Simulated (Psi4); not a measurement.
# C3H8O (1-propanol) at r2SCAN/cc-pVDZ

Aim: the vertical ionisation energy of C3H8O (1-propanol) at r2SCAN/cc-pVDZ, from 2 runs. 

The results are computed with Psi4 1.11.

4 further runs of the same task are left out: 1 that didn't finish, 3 set aside as unsound or not needed.

### 1 The molecule

The species is C3H8O (12 atoms), meant as a singlet with charge 0. As SMILES, `CCCO`. Geometry: relaxed at PBE0-D4/def2-TZVP. This is one conformer, not always the lowest.

Bond lengths: C1–C2 1.519 Å, C2–C3 1.516 Å, C3–O4 1.412 Å, C1–H5 1.094 Å, C1–H6 1.092 Å, C1–H7 1.093 Å, C2–H8 1.097 Å, C2–H9 1.094 Å, C3–H10 1.101 Å, C3–H11 1.094 Å, O4–H12 0.961 Å. Some angles: C1–C2–C3 112.3°, C2–C3–O4 113.3°, C1–C2–H8 109.7°, C1–C2–H9 110.5°, C3–C2–H8 109.0°, C3–C2–H9 108.6°, C2–C1–H5 111.3°, C2–C1–H6 111.4°, C2–C1–H7 111.1°, C2–C3–H10 109.8°.

### 2 Energy and gradient at r2SCAN/cc-pVDZ

Contents of c3h8o.xyz:

```xyz
12
C3H8O
C     -0.969100     1.139200    -0.250500
C     -0.161900     0.113800     0.526800
C      0.802100    -0.651000    -0.358500
O      1.602700    -1.571400     0.351900
H     -1.556100     0.666100    -1.042600
H     -1.662800     1.676100     0.399200
H     -0.316500     1.879500    -0.721400
H     -0.839700    -0.597900     1.015100
H      0.408200     0.599300     1.325000
H      0.247500    -1.152600    -1.166000
H      1.500700     0.042600    -0.835000
H      1.022000    -2.198800     0.790000
```

Contents of run.py:

```python
import numpy as np
from ase.calculators.psi4 import Psi4
from ase.io import read

a = read('c3h8o.xyz')
calc = Psi4(atoms=a, method='r2scan', basis='cc-pVDZ', memory='1600MB', num_threads=1, charge=0, multiplicity=1, label='calc')
calc.psi4.set_options({'puream': True, 'e_convergence': 1e-09, 'd_convergence': 1e-08, 'scf_type': 'pk', 'dft_radial_points': 99, 'dft_spherical_points': 590})
a.calc = calc

forces = a.get_forces()
print(f'energy: {a.get_potential_energy():.6f} eV')
print('forces / eV A^-1')
print(np.round(forces, 5))
```

The run is started by

```bash
$ python run.py
```

calc.dat, cut to the lines that bear on the results:

```text
[...]
  Running in c1 symmetry.
[...]
  Nuclear repulsion =  130.787040559122971
[...]
  Multiplicity = 1
[...]
  Nalpha       = 17
  Nbeta        = 17
[...]
    Number of basis functions: 96
[...]
   @RKS iter   1:  -193.82428682687268   -1.44883e-01   9.32378e-03 DIIS/ADIIS
[...]
   @RKS iter  12:  -194.24181309695064   -2.18847e-12   4.67020e-09 DIIS
[...]
    Orbital Energies [Eh]
    ---------------------
    Doubly Occupied:
       1A    -18.952428     2A    -10.082197     3A    -10.040997
       4A    -10.039041     5A     -0.977613     6A     -0.746689
       7A     -0.638107     8A     -0.563339     9A     -0.468742
      10A     -0.429926    11A     -0.388849    12A     -0.379813
      13A     -0.352263    14A     -0.321792    15A     -0.308143
      16A     -0.280039    17A     -0.224146
[...]
  @RKS Final Energy:  -194.24181309695064
   => Energetics <=
    Nuclear Repulsion Energy =            130.7870405591229712
    One-Electron Energy =                -521.5307333875293807
    Two-Electron Energy =                 224.3001069099729250
    DFT Exchange-Correlation Energy =     -27.7982271785171271
    Empirical Dispersion Energy =           0.0000000000000000
    VV10 Nonlocal Energy =                  0.0000000000000000
    Total Energy =                       -194.2418130969506365
[...]
 Multipole Moments:
 ------------------------------------------------------------------------------------
     Multipole            Electronic (a.u.)      Nuclear  (a.u.)        Total (a.u.)
 ------------------------------------------------------------------------------------
 L = 1.  Multiply by 2.5417464519 to convert [e a0] to [Debye]
 Dipole X            :          3.0688286           -3.6735455           -0.6047169
 Dipole Y            :         -2.9756079            2.9724535           -0.0031544
 Dipole Z            :          0.8134728           -0.7696612            0.0438117
 Magnitude           :                                                    0.6063101
[...]
  -Total Gradient:
     Atom            X                  Y                   Z
    ------   -----------------  -----------------  -----------------
       1       -0.001100201046     0.001792015792    -0.002102790221
       2        0.000190732311    -0.001692924639     0.003697327360
       3        0.001743817938     0.002952925153    -0.003818961402
       4       -0.011398589968    -0.002107289892    -0.000301291098
       5        0.003363153894     0.002625005219     0.004629187524
       6        0.004000114434    -0.003187064473    -0.003396061886
       7       -0.003644252549    -0.004250006455     0.002773180430
       8        0.003743137543     0.004351993140    -0.002960883836
       9       -0.003504864209    -0.002448817264    -0.004922136140
      10        0.004278008315     0.002123853914     0.005914758090
      11       -0.004195009334    -0.003919898367     0.002825766102
      12        0.006477436907     0.003767812618    -0.002344074098
[...]
```

The script printed:

```text
energy: -5285.588958 eV
forces / eV A^-1
[[ 0.05657 -0.09215  0.10813]
 [-0.00981  0.08705 -0.19012]
 [-0.08967 -0.15185  0.19638]
 [ 0.58614  0.10836  0.01549]
 [-0.17294 -0.13498 -0.23804]
 [-0.20569  0.16389  0.17463]
 [ 0.18739  0.21854 -0.1426 ]
 [-0.19248 -0.22379  0.15225]
 [ 0.18023  0.12592  0.25311]
 [-0.21998 -0.10921 -0.30415]
 [ 0.21572  0.20157 -0.14531]
 [-0.33308 -0.19375  0.12054]]
```

Run time: 2.3 min. Hardware: 1 thread of Intel Xeon Platinum 8375C at 2.90GHz (Ice Lake), shared host; peak memory 0.94 GiB.

### 3 The doublet cation: a single-point energy at U-r2SCAN/cc-pVDZ

c3h8o.xyz is that of step 2.

Contents of job.py:

```python
import psi4

psi4.set_memory('1600 MB')
psi4.set_num_threads(1)
psi4.core.set_output_file('psi4.out', False)

with open('c3h8o.xyz') as f:
    atoms = ''.join(f.readlines()[2:])
m = psi4.geometry('1 2\n' + atoms + 'symmetry c1\nno_reorient\nno_com')

options = {'reference': 'uks', 'puream': True, 'e_convergence': 1e-09, 'd_convergence': 1e-08, 'scf_type': 'pk', 'dft_radial_points': 99, 'dft_spherical_points': 590, 'maxiter': 200}
psi4.set_options(options)

e_tot, wfn = psi4.energy('r2scan/cc-pVDZ', return_wfn=True)
psi4.oeprop(wfn, 'MAYER_INDICES', 'LOWDIN_CHARGES', 'MULLIKEN_CHARGES')
print(f'r2scan/cc-pVDZ energy: {e_tot:.10f} Eh')
```

The run is started by

```bash
$ python job.py
```

psi4.out, cut to the lines that bear on the results:

```text
[...]
  Running in c1 symmetry.
[...]
  Nuclear repulsion =  130.787040559122971
[...]
  Multiplicity = 2
[...]
  Nalpha       = 17
  Nbeta        = 16
[...]
    Number of basis functions: 96
[...]
   @UKS iter   1:  -193.55926669986775    1.20137e-01   7.87298e-03 DIIS/ADIIS
[...]
   @UKS iter  16:  -193.87980424130171   -4.60432e-12   5.88409e-09 DIIS
[...]
   @S^2 Observed:                7.535650580E-01
[...]
  @UKS Final Energy:  -193.87980424130171
   => Energetics <=
    Nuclear Repulsion Energy =            130.7870405591229712
    One-Electron Energy =                -512.6460985796838941
    Two-Electron Energy =                 215.3980189859639154
    DFT Exchange-Correlation Energy =     -27.4187652067046628
    Empirical Dispersion Energy =           0.0000000000000000
    VV10 Nonlocal Energy =                  0.0000000000000000
    Total Energy =                       -193.8798042413017129
[...]
 Multipole Moments:
 ------------------------------------------------------------------------------------
     Multipole            Electronic (a.u.)      Nuclear  (a.u.)        Total (a.u.)
 ------------------------------------------------------------------------------------
 L = 1.  Multiply by 2.5417464519 to convert [e a0] to [Debye]
 Dipole X            :        -17.8588938           18.2386917            0.3797979
 Dipole Y            :         14.0964487          -15.2026577           -1.1062090
 Dipole Z            :         -3.7793999            3.9425356            0.1631357
 Magnitude           :                                                    1.1809141
[...]
  Mulliken Charges: (a.u.)
   Center  Symbol    Alpha    Beta     Spin     Total
       1     C     3.05933  3.00857  0.05076 -0.06790
       2     C     3.13947  3.01443  0.12504 -0.15390
       3     C     2.97244  2.91762  0.05482  0.10994
       4     O     4.27820  3.68530  0.59291  0.03650
       5     H     0.45726  0.44955  0.00771  0.09319
       6     H     0.46069  0.40492  0.05577  0.13439
       7     H     0.45164  0.45342 -0.00178  0.09493
       8     H     0.44989  0.45641 -0.00652  0.09369
       9     H     0.44943  0.41868  0.03076  0.13189
      10     H     0.47113  0.35995  0.11118  0.16892
      11     H     0.43140  0.43661 -0.00520  0.13199
[...]
```

On the terminal:

```text
r2scan/cc-pVDZ energy: -193.8798042413 Eh
```

Run time: 3.4 min. Hardware: 1 thread of Intel Xeon Platinum 8375C at 2.90GHz (Ice Lake), shared host; peak memory 0.93 GiB.

### 4 Outcome

Level: r2SCAN/cc-pVDZ.

| quantity | value |
| --- | --- |
| singlet C3H8O: total energy | -194.24181 Eh |
| singlet C3H8O: dipole moment | 1.54 D |
| singlet C3H8O: HOMO energy | -6.10 eV |
| singlet C3H8O: LUMO energy | 1.71 eV |
| singlet C3H8O: HOMO–LUMO gap | 7.80 eV |
| singlet C3H8O: largest force on an atom | 0.596 eV/Å |
| doublet cation: total energy | -193.87980 Eh |
| doublet cation: HOMO energy (highest over α and β) | -13.96 eV |
| doublet cation: LUMO energy (lowest over α and β) | -13.31 eV |
| doublet cation: ⟨S²⟩ | 0.754 |
| vertical ionisation energy (to the doublet cation) | 9.851 eV |

**Reading.** Removing an electron at fixed nuclei costs 9.85 eV (227 kcal/mol). The largest force (singlet C3H8O) is 0.60 eV/Å: the shape isn't a stationary point for this species at this level. The negative HOMO energy of the first species, 6.10 eV, lies 3.75 eV below that difference.
